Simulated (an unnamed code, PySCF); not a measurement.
Species: C$_{5}$H$_{5}$O, net charge 0, doublet state. It need not be the lowest isomer of its formula. SMILES: [CH2]c1ccco1
Geometry from a B3LYP-D3(BJ)/def2-TZVP (unnamed code) optimisation:
```xyz
11

C      1.4928     0.1180     0.5513
C      1.1618     0.7620    -0.6093
O     -0.1420     0.5512    -0.9240
C     -0.6848    -0.2580     0.0630
C      0.3307    -0.5372     0.9951
C     -2.0019    -0.6226    -0.0199
H      2.4620     0.1224     1.0212
H      1.7212     1.3789    -1.2902
H      0.2127    -1.1436     1.8768
H     -2.6188    -0.2892    -0.8399
H     -2.4330    -1.2517     0.7429
```
Charge 0, spin multiplicity 2.
Markedly spin-contaminated UHF reference, which strains HF, MP2 and, less, CCSD(T): [CH2]c1ccco1.

Property: enthalpy of formation at 298 K (from the atomisation energy, B3LYP-D3(BJ)/def2-TZVP harmonic zero-point and thermal terms from PySCF, and the atoms' enthalpies of formation in the G2/97 table; no spin-orbit terms, and no core term in the frozen-core levels), in kcal/mol. Cores are frozen in the correlated levels unless marked. Open shells are spin-unrestricted. No spin-orbit coupling. Non-relativistic. The coupled-cluster limit lacks core correlation, which all-electron functionals hold. Basis-set limits of correlation are two-point, X^-3; Hartree-Fock from the larger set. [CCSD(T)-MP2]/basis is that difference in the basis named.

```
level                                                     program  enthalpy of formation at 298 K (kcal/mol)  minus last row
-------------------------------------------------  --------------  -----------------------------------------  --------------
HF/6-31G*                                                 unnamed                                      346.9           325.2
BLYP/def2-TZVPD                                           unnamed                                       21.1            -0.6
revPBE-D3(BJ)/def2-TZVPD                          unnamed + dftd3                                        4.7           -17.0
revPBE-D4/def2-TZVPD                              unnamed + dftd4                                       -0.5           -22.2
B3LYP-D3(BJ)/def2-TZVPD                           unnamed + dftd3                                       13.1            -8.6
PBE0/def2-TZVP                                            unnamed                                        0.0           -21.7
PBE0/def2-TZVPD                                           unnamed                                       -0.1           -21.8
TPSSh/def2-TZVPD                                            PySCF                                       16.7            -5.0
r2SCAN0-D4/def2-TZVPD                             unnamed + dftd4                                       25.8             4.1
CAM-B3LYP-D3(BJ)/def2-TZVPD                       unnamed + dftd3                                       10.4           -11.3
wB97X-V/def2-TZVPD                                        unnamed                                       16.0            -5.7
B2GP-PLYP/def2-TZVPD                                      unnamed                                       32.4            10.7
B2PLYP-D4/def2-TZVPD                              unnamed + dftd4                                       24.5             2.8
MP2/STO-3G                                                unnamed                                       75.3            53.6
MP2/6-31G                                                 unnamed                                      192.1           170.4
MP2/6-31G*                                                unnamed                                       93.7            72.0
MP2/cc-pVDZ                                               unnamed                                       91.4            69.7
RI-MP2/cc-pVQZ                                            unnamed                                       12.4            -9.3
RI-MP2/CBS(cc-pVTZ,cc-pVQZ)                               unnamed                                        0.1           -21.6
SCS-MP2/STO-3G                                            unnamed                                       75.9            54.2
RI-MP2/CBS(cc-pVTZ,cc-pVQZ)+[CCSD(T)-MP2]/cc-pVTZ         unnamed                                       21.7             0.0
```
